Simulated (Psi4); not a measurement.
# [PH4]+ (phosphonium) at TDHF/3-21G (DKH2, density fitting, print mos yes, tdscf states 3, tdscf triplets also, triplets also)

Wanted: the excited states of [PH4]+ (phosphonium). Input form: a Python script.

The calculation is run with Psi4 1.11.

## (1) The system as given

The species is [PH4]+ (5 atoms), meant as a singlet with charge +1. SMILES: `[PH4+]`. Geometry: relaxed at GFN2-xTB.

Bond lengths: P1–H2 1.375 Å, P1–H3 1.375 Å, P1–H4 1.375 Å, P1–H5 1.375 Å. Angles: H2–P1–H3 109.5°, H2–P1–H4 109.5°, H2–P1–H5 109.5°, H3–P1–H4 109.5°, H3–P1–H5 109.5°, H4–P1–H5 109.5°.

## (2) The vertical excitations at TDHF/3-21G (DKH2, density fitting, print mos yes, tdscf states 3, tdscf triplets also, triplets also)

h4p.xyz

```xyz
5
H4P
P     -0.000020     0.000000     0.000050
H      1.357460    -0.061330     0.210450
H     -0.617320    -1.016050     0.691010
H     -0.261860    -0.133750    -1.343340
H     -0.478250     1.211140     0.441830
```

run.py

```python
import psi4

psi4.set_memory('1600 MB')
psi4.set_num_threads(1)
psi4.core.set_output_file('run.log', False)

with open('h4p.xyz') as f:
    atoms = ''.join(f.readlines()[2:])
geom = psi4.geometry('1 1\n' + atoms + 'symmetry c1')

options = {'basis': '3-21G', 'tdscf_states': 3, 'tdscf_tda': False, 'tdscf_triplets': 'also', 'print_mos': True, 'orbital_optimizer_package': 'ooo', 'relativistic': 'dkh', 'dkh_order': 2}
psi4.set_options(options)

result = psi4.energy('td-hf', molecule=geom)
print(f'td-hf energy: {result:.10f} Eh')
```

Launch:

```bash
$ python run.py
```

run.log:

```text
Relativistic analytic gradients are not implemented yet, re-routing to finite differences.

   => Loading Basis Set <=

    Name: 3-21G
    Role: ORBITAL
    Keyword: BASIS

         ---------------------------------------------------------
                                   SCF
                              RHF Reference
                        1 Threads,   1525 MiB Core
         ---------------------------------------------------------

  ==> Geometry <==

    Molecular point group: c1
    Full point group: C1

    Geometry (in Angstrom), charge = 1, multiplicity = 1:

       Center              X                  Y                   Z               Mass
    ------------   -----------------  -----------------  -----------------  -----------------
         P           -0.000003166992    -0.000000287908     0.000007197709    30.973761998420
         H            1.357476833008    -0.061330287908     0.210407197709     1.007825032230
         H           -0.617303166992    -1.016050287908     0.690967197709     1.007825032230
         H           -0.261843166992    -0.133750287908    -1.343382802291     1.007825032230
         H           -0.478233166992     1.211139712092     0.441787197709     1.007825032230

  Running in c1 symmetry.

  Rotational constants: A =      3.31769  B =      3.31725  C =      3.31684 [cm^-1]
  Rotational constants: A =  99461.86992  B =  99448.59040  C =  99436.45844 [MHz]
  Nuclear repulsion =   24.503795143253772

  Charge       = 1
  Multiplicity = 1
  Electrons    = 18
  Nalpha       = 9
  Nbeta        = 9

  ==> Algorithm <==

  SCF Algorithm Type is DF.
  DIIS enabled.
  MOM disabled.
  Fractional occupation disabled.
  Guess Type is SAD.
  Energy threshold   = 1.00e-06
  Density threshold  = 1.00e-06
  Integral threshold = 1.00e-12

  ==> Primary Basis <==

  Basis Set: 3-21G
    Blend: 3-21G
    Number of shells: 15
    Number of basis functions: 21
    Number of Cartesian functions: 21
    Spherical Harmonics?: false
    Max angular momentum: 1

   => Loading Basis Set <=

    Name: (3-21G AUX)
    Role: JKFIT
    Keyword: DF_BASIS_SCF

   => Loading Basis Set <=

    Name: (3-21G AUX)
    Role: DECON
    Keyword: BASIS_RELATIVISTIC

  ==> Integral Setup <==

  DFHelper Memory: AOs need 0.001 GiB; user supplied 1.118 GiB.
  SCF_SUBTYPE=INCORE selected. In-core MEM_DF algorithm will be used.
  Using in-core AOs.

  ==> MemDFJK: Density-Fitted J/K Matrices <==

    J tasked:                   Yes
    K tasked:                   Yes
    wK tasked:                   No
    Memory [MiB]:              1144
    Algorithm:                 Core
    Schwarz Cutoff:           1E-12
    Mask sparsity (%):       0.0000
    Fitting Condition:        1E-10

   => Auxiliary Basis Set <=

  Basis Set: (3-21G AUX)
    Blend: DEF2-UNIVERSAL-JKFIT
    Number of shells: 62
    Number of basis functions: 235
    Number of Cartesian functions: 235
    Spherical Harmonics?: false
    Max angular momentum: 4

    Computing 2-order Douglas-Kroll-Hess integrals.
    Adding Douglas-Kroll-Hess corrections to the potential integrals.
  Minimum eigenvalue in the overlap matrix is 2.3479728659E-02.
  Reciprocal condition number of the overlap matrix is 6.5333742191E-03.
    Using symmetric orthogonalization.

  ==> Pre-Iterations <==

  SCF Guess: Superposition of Atomic Densities via on-the-fly atomic UHF (no occupation information).

   -------------------------
    Irrep   Nso     Nmo
   -------------------------
     A         21      21
   -------------------------
    Total      21      21
   -------------------------

  ==> Iterations <==

                           Total Energy        Delta E     RMS |[F,P]|

   @DF-RHF iter SAD:  -341.78802139891184   -3.41788e+02   0.00000e+00
   @DF-RHF iter   1:  -341.66538483778413   -3.41665e+02   7.86595e-03 ADIIS+DIIS
   @DF-RHF iter   2:  -341.68764890198941   -2.22641e-02   1.55457e-03 ADIIS+DIIS
   @DF-RHF iter   3:  -341.68877250632511   -1.12360e-03   4.02126e-04 ADIIS+DIIS
   @DF-RHF iter   4:  -341.68884009954019   -6.75932e-05   8.68213e-05 ADIIS+DIIS
   @DF-RHF iter   5:  -341.68884523451197   -5.13497e-06   5.98703e-06 DIIS
   @DF-RHF iter   6:  -341.68884525439353   -1.98816e-08   3.53703e-07 Converged
  Energy and wave function converged.

  ==> Post-Iterations <==

    Orbital Energies [Eh]
    ---------------------

    Doubly Occupied:

       1A    -79.931460     2A     -7.824283     3A     -5.675457
       4A     -5.675456     5A     -5.675455     6A     -1.204805
       7A     -0.842410     8A     -0.842387     9A     -0.842340

    Virtual:

      10A     -0.061764    11A     -0.061716    12A     -0.061688
      13A     -0.002194    14A      0.311501    15A      0.311510
      16A      0.311528    17A      0.411316    18A      0.920657
      19A      1.024929    20A      1.024963    21A      1.024984

    Final Occupation by Irrep:
              A
    DOCC [     9 ]
    NA   [     9 ]
    NB   [     9 ]

  @DF-RHF Final Energy:  -341.68884525439319

   => Energetics <=

    Nuclear Repulsion Energy =             24.5037951432537717
    One-Electron Energy =                -515.3571766644573700
    Two-Electron Energy =                 149.1645362668104156
    Total Energy =                       -341.6888452543931862

Computation Completed

Properties will be evaluated at   0.000000,   0.000000,   0.000000 [a0]

Properties computed using the SCF density matrix

 Multipole Moments:

 ------------------------------------------------------------------------------------
     Multipole            Electronic (a.u.)      Nuclear  (a.u.)        Total (a.u.)
 ------------------------------------------------------------------------------------

 L = 1.  Multiply by 2.5417464519 to convert [e a0] to [Debye]
 Dipole X            :         -0.0001169            0.0000942           -0.0000228
 Dipole Y            :         -0.0000269            0.0000086           -0.0000183
 Dipole Z            :          0.0001923           -0.0002140           -0.0000217
 Magnitude           :                                                    0.0000364

 ------------------------------------------------------------------------------------

  ==> Molecular Orbitals <==

                            1            2            3            4            5

 1    P1 s          0.9875409    0.2943153   -0.0000000   -0.0000000    0.0000001
 2    P1 s          0.0469345   -0.9981399    0.0000002    0.0000001   -0.0000004
 3    P1 px         0.0000000    0.0000001    0.8156020    0.1332237    0.5140232
 4    P1 py         0.0000000    0.0000000   -0.3544643    0.8380646    0.3452215
 5    P1 pz         0.0000000   -0.0000001   -0.3953773   -0.4765230    0.7508515
 6    P1 s         -0.0147724   -0.1261813    0.0000005    0.0000004   -0.0000003
 7    P1 px        -0.0000000   -0.0000003    0.0727665    0.0118859    0.0458594
 8    P1 py        -0.0000000   -0.0000002   -0.0316246    0.0747701    0.0307995
 9    P1 pz        -0.0000001   -0.0000001   -0.0352749   -0.0425143    0.0669884
 10   P1 s          0.0104688    0.0856722   -0.0000016   -0.0000012    0.0000013
[... 9 lines of this table left out ...]
 20   H5 s          0.0009637    0.0049336    0.0053562   -0.0039917   -0.0027157
 21   H5 s         -0.0019254   -0.0168452   -0.0076541    0.0057042    0.0038801

            Ene   -79.9314601   -7.8242833   -5.6754565   -5.6754560   -5.6754548
            Sym             A            A            A            A            A
            Occ             2            2            2            2            2

                            6            7            8            9           10

 1    P1 s          0.0660913    0.0000002    0.0000004    0.0000024    0.0000184
 2    P1 s         -0.3552940   -0.0000002   -0.0000016   -0.0000148   -0.0001025
 3    P1 px        -0.0000059    0.1728429   -0.0000521    0.1188918    0.0734245
 4    P1 py        -0.0000056   -0.0572526    0.1838255    0.0833062    0.0624149
 5    P1 pz        -0.0000094   -0.1042028   -0.1010823    0.1514322    0.0754865
 6    P1 s          0.4442583    0.0000082    0.0000059    0.0000043    0.0001753
 7    P1 px         0.0000115   -0.3594458    0.0001083   -0.2472499   -0.1397026
 8    P1 py         0.0000110    0.1190629   -0.3822860   -0.1732451   -0.1187547
 9    P1 pz         0.0000188    0.2167025    0.2102137   -0.3149236   -0.1436272
 10   P1 s          0.4333213   -0.0000285   -0.0000109    0.0000806    0.0003400
[... 9 lines of this table left out ...]
 20   H5 s          0.1176153    0.1869272   -0.1680421   -0.1047355    0.0710047
 21   H5 s          0.0326775    0.2059067   -0.1851058   -0.1153889    0.6173106

            Ene    -1.2048047   -0.8424096   -0.8423872   -0.8423399   -0.0617642
            Sym             A            A            A            A            A
            Occ             2            2            2            2            0

                           11           12           13           14           15

 1    P1 s         -0.0000003    0.0000015    0.0549495    0.0000051    0.0000027
 2    P1 s          0.0000027   -0.0000100   -0.3110807   -0.0000125   -0.0000074
 3    P1 px         0.0266535    0.0942300   -0.0000258    0.2744288    0.0487940
 4    P1 py        -0.1034948   -0.0193471   -0.0000164   -0.1207257    0.2834493
 5    P1 pz         0.0596660   -0.0756757   -0.0000049   -0.1324886   -0.1572173
 6    P1 s          0.0000032   -0.0000005    0.5277596    0.0001955    0.0000965
 7    P1 px        -0.0507113   -0.1792808    0.0000493   -1.0380295   -0.1845635
 8    P1 py         0.1969108    0.0368093    0.0000300    0.4566451   -1.0721450
 9    P1 pz        -0.1135229    0.1439811    0.0000036    0.5011435    0.5946797
 10   P1 s         -0.0000655    0.0001612    1.7668419   -0.0003116   -0.0001442
[... 9 lines of this table left out ...]
 20   H5 s         -0.1074980   -0.0980584   -0.0810471    0.1103143   -0.0822312
 21   H5 s         -0.9348520   -0.8529145   -0.8903635   -0.0148518    0.0111913

            Ene    -0.0617163   -0.0616877   -0.0021940    0.3115005    0.3115096
            Sym             A            A            A            A            A
            Occ             0            0            0            0            0

                           16           17           18           19           20

 1    P1 s         -0.0000109    0.0427984    0.0371776   -0.0000126   -0.0000001
 2    P1 s          0.0000219   -0.0675797   -0.1253337    0.0000520   -0.0000011
 3    P1 px         0.1724792    0.0000170    0.0000060    0.0781508    0.0310917
 4    P1 py         0.1119073    0.0000305    0.0000077    0.0524384    0.1325951
 5    P1 pz         0.2552940    0.0000924    0.0000187    0.1240828   -0.0756078
 6    P1 s         -0.0004660    1.9970414    1.1080395   -0.0003337   -0.0000134
 7    P1 px        -0.6523965   -0.0000581   -0.0000136   -0.2315844   -0.0921355
 8    P1 py        -0.4232843   -0.0001163   -0.0000194   -0.1553933   -0.3929285
 9    P1 pz        -0.9656488   -0.0003704   -0.0000512   -0.3676763    0.2240396
 10   P1 s          0.0008028   -3.9385117   -3.1042418    0.0009008    0.0000503
[... 9 lines of this table left out ...]
 20   H5 s         -0.0544896    0.2081769   -0.6194753    0.4390883    0.6088520
 21   H5 s          0.0072186    0.7703960    1.2395732   -0.5932491   -0.8224888

            Ene     0.3115282    0.4113159    0.9206566    1.0249288    1.0249629
            Sym             A            A            A            A            A
            Occ             0            0            0            0            0

                          21

 1    P1 s          0.0000020
 2    P1 s         -0.0000098
 3    P1 px         0.1311172
 4    P1 py        -0.0627221
 5    P1 pz        -0.0560714
 6    P1 s          0.0000418
 7    P1 px        -0.3885511
 8    P1 py         0.1858721
 9    P1 pz         0.1661531
 10   P1 s         -0.0000985
 11   P1 px         0.7614487
 12   P1 py        -0.3642445
 13   P1 pz        -0.3256530
 14   H2 s          0.9215031
 15   H2 s         -1.2448290
 16   H3 s         -0.3032448
 17   H3 s          0.4096525
 18   H4 s          0.2675254
 19   H4 s         -0.3613673
 20   H5 s         -0.8858184
 21   H5 s          1.1966501

            Ene     1.0249843
            Sym             A
            Occ             0

	total time  =          1 seconds =       0.02 minutes

******************************************************************************************
**********                               WARNING                                **********
**********       The names of excited state variables changed between 1.5       **********
**********     and 1.6. For a quick solution, remove the symmetry specifier     **********
**********   from the variable name. For full details, see 'Notes on Psivars'   **********
**********                        in the documentation.                         **********
******************************************************************************************

         ---------------------------------------------------------
                         TDSCF excitation energies
         ---------------------------------------------------------

  ==> Options <==

     Residual threshold  : 1.0000e-04
     Initial guess       : denominators
     Reference           : RHF
     Solver type         : RPA (Hamiltonian)

  ==> Requested Excitations <==

      2 singlet states with A symmetry

  ==> Seeking the lowest 2 singlet states with A symmetry

                        Generalized Hamiltonian Solver

  ==> Options <==

    Max number of iterations        = 60
    Eigenvector tolerance           = 1.0000e-04
    Max number of expansion vectors = 400

  => Iterations <=
                              Max[D[value]]     Max[|R|]   # vectors
  HamiltonianSolver iter   1:   4.99015e-01  8.10620e-02      8
  HamiltonianSolver iter   2:   2.09127e-03  9.46335e-03     12
  HamiltonianSolver iter   3:   6.64281e-06  1.32583e-03     16
  HamiltonianSolver iter   4:   4.00701e-07  8.27321e-04     18
  HamiltonianSolver iter   5:   6.24154e-07  1.10094e-03     20
  HamiltonianSolver iter   6:   2.08914e-06  1.60638e-03     22
  HamiltonianSolver iter   7:   3.93222e-07  5.28210e-04     24
  HamiltonianSolver iter   8:   2.30950e-08  1.14220e-04     26
  HamiltonianSolver iter   9:   8.63143e-10  6.76247e-05     28      Converged

  ==> Requested Excitations <==

      1 triplet states with A symmetry

  ==> Seeking the lowest 1 triplet states with A symmetry

                        Generalized Hamiltonian Solver

  ==> Options <==

    Max number of iterations        = 60
    Eigenvector tolerance           = 1.0000e-04
    Max number of expansion vectors = 200

  => Iterations <=
                              Max[D[value]]     Max[|R|]   # vectors
  HamiltonianSolver iter   1:   4.43460e-01  2.47302e-01      4
  HamiltonianSolver iter   2:   6.00077e-02  1.75826e-01      6
  HamiltonianSolver iter   3:   1.50260e-02  6.93207e-02      8
  HamiltonianSolver iter   4:   9.09678e-03  1.36108e-01     10
  HamiltonianSolver iter   5:   4.41207e-03  2.58732e-02     12
  HamiltonianSolver iter   6:   8.49738e-05  4.43146e-03     14
  HamiltonianSolver iter   7:   2.91735e-06  1.84187e-03     16
  HamiltonianSolver iter   8:   8.23987e-07  1.34128e-03     18
  HamiltonianSolver iter   9:   9.00612e-07  1.63669e-03     20
  HamiltonianSolver iter  10:   3.73853e-07  8.93733e-04     22
  HamiltonianSolver iter  11:   2.64891e-08  1.53932e-04     24
  HamiltonianSolver iter  12:   1.31515e-09  1.06342e-04     26
  HamiltonianSolver iter  13:   8.54404e-10  9.47697e-05     28      Converged

******************************************************************************************
**********                               WARNING                                **********
**********  Length-gauge rotatory strengths are **NOT** gauge-origin invariant  **********
******************************************************************************************

                                    Excitation Energy         Total Energy        Oscillator Strength             Rotatory Strength
     #   Sym: GS->ES (Trans)        au              eV              au          au (length)    au (velocity)    au (length)    au (velocity)
    ---- -------------------- --------------- --------------- --------------- --------------- --------------- --------------- ---------------
     1        A->A (3 A)       0.35483         9.65536        -341.33402       0.0000          0.0000          0.0000         -0.0000
     2        A->A (1 A)       0.49689         13.52099       -341.19196       0.0000          0.0000          0.0001          0.0001
     3        A->A (1 A)       0.49691         13.52170       -341.19193       0.0000          0.0000         -0.0001         -0.0001

Contributing excitations and de-excitations
Only contributions with abs(coeff) > 1.00e-01 will be printed:

Excited State    1 (3 A):   0.35483 au   128.41 nm f = 0.0000
  Sums of squares: Xssq =  1.035671e+00; Yssq =  3.567127e-02; Xssq - Yssq =  1.000000e+00
      6a  ->  13a     0.224371 ( 5.034%)
      7a  ->  12a     0.545870 (29.797%)
      7a  ->  14a     0.111245 ( 1.238%)
      8a  ->  11a    -0.541247 (29.295%)
      8a  ->  15a     0.111002 ( 1.232%)
      9a  ->  10a     0.548759 (30.114%)
      9a  ->  16a     0.111962 ( 1.254%)

Excited State    2 (1 A):   0.49689 au   91.70 nm f = 0.0000
  Sums of squares: Xssq =  1.000148e+00; Yssq =  1.478099e-04; Xssq - Yssq =  1.000000e+00
      8a  ->  10a     0.693504 (48.095%)
      8a  ->  11a     0.103370 ( 1.069%)
      9a  ->  10a    -0.101115 ( 1.022%)
      9a  ->  11a     0.696947 (48.574%)

Excited State    3 (1 A):   0.49691 au   91.69 nm f = 0.0000
  Sums of squares: Xssq =  1.000148e+00; Yssq =  1.477695e-04; Xssq - Yssq =  1.000000e+00
      7a  ->  10a     0.699761 (48.966%)
      9a  ->  12a    -0.699011 (48.862%)

******************************************************************************************
**********                               WARNING                                **********
**********       The names of excited state variables changed between 1.5       **********
**********     and 1.6. For a quick solution, remove the symmetry specifier     **********
**********   from the variable name. For full details, see 'Notes on Psivars'   **********
**********                        in the documentation.                         **********
******************************************************************************************
```

The script printed:

```text
td-hf energy: -341.6888452544 Eh
```

Run time: 3.3 s. Hardware: 1 thread of AMD EPYC 7R43 (Zen 3), shared host; peak memory 0.16 GiB.

The roots found:

```tsv
excited state	energy (eV)	strength	label
1	9.655	0.0000	A 3
2	13.521	0.0000	A 1
3	13.522	0.0000	A 1
```

## (3) What came out

At TDHF/3-21G (DKH2, density fitting, print mos yes, tdscf states 3, tdscf triplets also, triplets also):

| quantity | value |
| --- | --- |
| ground-state or mean-field energy | -341.68885 Eh |
| HOMO energy (Hartree–Fock orbitals) | -22.92 eV |
| LUMO energy (Hartree–Fock orbitals) | -1.68 eV |
| HOMO–LUMO gap (Hartree–Fock orbitals) | 21.24 eV |
| lowest excitation energy | 9.66 eV |

In words: The basis has no diffuse functions, so Rydberg states are missing or pushed up, and the true lowest state may lie lower.
